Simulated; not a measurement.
## A barrier at the coupled-cluster level

Start structure (BSiH5S, closed shell), relaxed at PBE0-D4/def2-TZVP:

B1  (-0.963, -0.183, -0.394)
Si2  (0.767, -0.470, 0.578)
S3  (-1.382, 1.306, -1.238)
H4  (-0.271, 2.030, -1.003)
H5  (-1.815, -1.019, -0.454)
H6  (0.515, -0.771, 2.016)
H7  (1.642, 0.734, 0.499)
H8  (1.507, -1.626, -0.003)
(Å)

The step: BSiH₅S ([SiH3][BH][SH]) → BHS ([BH][S]) + SiH₄; bonds formed: Si2–H4; bonds broken: B1–Si2, S3–H4. Basis: def2-TZVPP and def2-QZVPP; cores frozen in the correlated methods. Extrapolation: Hartree–Fock as exp(−7.88 √X), correlation as X^−2.97. Energies below are by CCSD(T) at an estimated basis limit (MP2 extrapolated from triple and quadruple zeta, plus CCSD(T) − MP2 in triple zeta).

What are the electronic barrier and the energy of the step, from the start structure to the end structure? (An estimate is asked for; the value comes from the calculation.)

The calculation gives: Barrier 196.0 kJ/mol; step energy 37.4 kJ/mol (uphill); reverse barrier, their difference, 158.7 kJ/mol. Barrier and step energy count from the start structure, the reverse barrier from the end structure.

The saddle point: One imaginary mode of 1142i cm⁻¹.
```
  pair  start (Å)  saddle (Å)  end (Å)
Si2–H4       3.14        1.88     1.48
B1–Si2       2.00        2.17     3.74
 S3–H4       1.35        1.72     3.66
```

Zero-point energy (harmonic, PBE0-D4): ZPE is 123.5 kJ/mol at the start and 112.3 kJ/mol at the saddle, so the barrier goes from 196.0 to 184.7 kJ/mol.

First-order rate constant out of the start structure at 898 K by transition-state theory, with harmonic vibrational free energies alone and no tunnelling: ΔA‡ = 183.4 kJ/mol, so k = (kB T/h) exp(−ΔA‡/kB T) ≈ 10^3 s⁻¹ (an order of magnitude at best: rotation, the number of equivalent paths and anharmonicity are left out).

No T1 diagnostic of these runs exceeds 0.021.

Labels in which every atom is bracketed show which atoms are joined, not bond orders.

For scale, one of the runs: CCSD(T)/def2-TZVPP, 185 basis functions, launched by `dft run in.yaml --threads 2 --pin off --events-out ev --progress --plain --max-ram 4352MiB`. Hardware: 2 CPU threads of an AMD EPYC 9R14, shared host. Wall time 18 s; peak host memory 1.7 GiB.
